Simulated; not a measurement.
## Cost against result

Saddle point of CH6N2O2, singlet (CH₃NO₂ ([NH][C]([OH])[OH]) + NH₃ → CH₃NO₂ ([NH2][C]([O])[OH]) + NH₃; bonds formed: H1–N7, N5–H6; bonds broken: H1–O2, H6–N7), PBE0-D4/def2-TZVP structure:

H1  (-1.021, 0.139, 0.624)
O2  (-0.309, 1.230, 0.154)
C3  (0.690, 0.714, -0.445)
O4  (1.562, 1.584, -1.005)
N5  (0.915, -0.562, -0.546)
H6  (-0.313, -1.229, 0.228)
N7  (-1.228, -0.983, 0.783)
H8  (1.211, 2.463, -0.815)
H9  (1.761, -0.760, -1.061)
H10  (-1.199, -1.277, 1.750)
H11  (-2.070, -1.318, 0.333)
(Å)

Barriers are electronic and count from the start structure reached by relaxing down the imaginary mode.

Program: an electronic-structure code. Basis: as named in each row. Cores are frozen in the correlated methods. B3LYP uses VWN-RPA correlation. Extrapolation: Hartree–Fock as exp(−7.88 √X), correlation as X^−2.97.

Times are rough, for one single point on 4 threads of a shared host (Arm Neoverse V1).

The estimate by CCSD(T) at an estimated basis limit (MP2 extrapolated from triple and quadruple zeta, plus CCSD(T) − MP2 in triple zeta) is 8.68 kcal/mol.

```tsv
method	basis	time (s)	barrier (kcal/mol)	method less estimate
HF	STO-3G	under 1	21.94	13.26
PBE-D4	STO-3G	under 1	-8.27	-16.95
SPW92	def2-SVP	under 1	-1.77	-10.45
B3LYP-D4	6-31G	under 1	-0.76	-9.44
PBE-D4	def2-SVP	under 1	2.70	-5.98
PBE0-D4	def2-SVP	under 1	4.83	-3.85
SPW92	def2-TZVPP	2	-0.44	-9.12
BHLYP-D4	def2-TZVPP	2	9.70	1.02
B3LYP-D4	def2-TZVPP	3	7.27	-1.41
PBE-D4	def2-TZVPP	3	4.03	-4.65
PBE0-D4	def2-TZVPP	3	6.02	-2.66
BLYP-D4	def2-TZVPP	3	5.85	-2.83
CAM-B3LYP-D4	def2-TZVPP	3	7.41	-1.27
wB97M-V	def2-SVP	4	7.26	-1.42
r2SCAN0-D4	def2-TZVPP	4	6.64	-2.04
r2SCAN-D4	def2-TZVPP	4	5.07	-3.61
CCSD(T)	def2-SVP	6	9.16	0.48
wB97X-V	def2-TZVPP	7	8.03	-0.65
B2PLYP	def2-TZVPP	8	7.80	-0.88
PBE-QIDH	def2-TZVPP	8	7.19	-1.49
B97M-V	def2-TZVPP	8	8.99	0.30
wB97M-V	def2-TZVPP	8	8.59	-0.09
RPA on PBE	def2-TZVPP	12	9.26	0.58
MP2	def2-QZVPP	41	7.20	-1.48
CCSD(T)	def2-TZVPP	190	9.00	0.32
```

All methods are single points on the PBE0-D4 structures; a negative value means that the method puts the saddle structure below the start.

No T1 diagnostic of these runs exceeds 0.014.

Labels in which every atom is bracketed show which atoms are joined, not bond orders.
